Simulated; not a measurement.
A made-up structure of CHOS2 (charge -1), singlet:

C1  (-0.537, 0.495, -0.238)
S2  (0.828, 0.682, 0.917)
O3  (1.180, -0.311, -0.384)
S4  (-0.197, -1.209, -0.702)
H5  (-1.274, 0.343, 0.406)
(Å)

It is relaxed with PBE-D4/def2-SVPD and then PBE0-D4/def2-TZVPD. Atoms count as bonded within 1.22 times the sum of their covalent radii (H–H: 0.88 Å). The end point is not checked to be a true minimum.

(1) Does its bonding change? (Judge from chemistry; the calculation decides.)

Results:

(1) By the calculation: No: no bond forms or breaks.

Where it ends: The first stage lowers the energy by 3.45 eV in 13 steps. It ends as CHOS₂ ([CH]1[S][O][S]1), total charge -1:
```tsv
atom	x (Å)	y (Å)	z (Å)
C1	-0.5788	0.1994	0.1338
S2	0.8650	0.8433	0.7439
O3	1.4707	-0.5066	-0.3400
S4	-0.1780	-1.0800	-0.9027
H5	-1.5790	0.5439	0.3650
```

Labels in which every atom is bracketed show which atoms are joined, not bond orders.

For scale, one of the runs: PBE0-D4/def2-TZVPD relaxation, 178 basis functions, launched by `dft run in.yaml --threads 2 --pin off --events-out ev --progress --plain --max-ram 4352MiB`. The run took about 34 s on 2 CPU threads of an Arm Neoverse V2 (shared host).
